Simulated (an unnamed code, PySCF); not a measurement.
Noncovalent pair: HCl (SMILES Cl) (first 2 atoms) with H2S (SMILES S); geometry from B3LYP-D3(BJ)/def2-TZVP.
(charge 0, multiplicity 1):
```xyz
5

Cl    -0.235     0.316    -0.702
H     -0.512     0.486     0.557
S     -0.904     0.614     2.908
H      0.390     0.380     3.183
H     -1.219    -0.690     2.972
```

Counterpoise-corrected where a basis set is named; no monomer relaxation. Rows marked so take none.

Rows in 6-31G* carry no dispersion term and start afresh at each structure (6-31G* with six Cartesian d functions).

Run with the unnamed code (Gaussian orbitals); PySCF for 6-31G* rows, the dispersion terms. Each number belongs to the level named beside it.

**Question.** One of these levels gives -5.01 kcal/mol for the interaction energy. Which?
A) HF/aug-cc-pV(D+d)Z
B) revPBE/def2-TZVPPD
C) PBE-D3(BJ)/def2-TZVPPD
D) HF/6-31G* (no counterpoise)

**Answer.** C, PBE-D3(BJ)/def2-TZVPPD. The others give -1.27 (HF/6-31G* (no counterpoise)), -0.79 (HF/aug-cc-pV(D+d)Z), -2.62 (revPBE/def2-TZVPPD)

The unnamed code is a quantum-chemistry and plane-wave program.
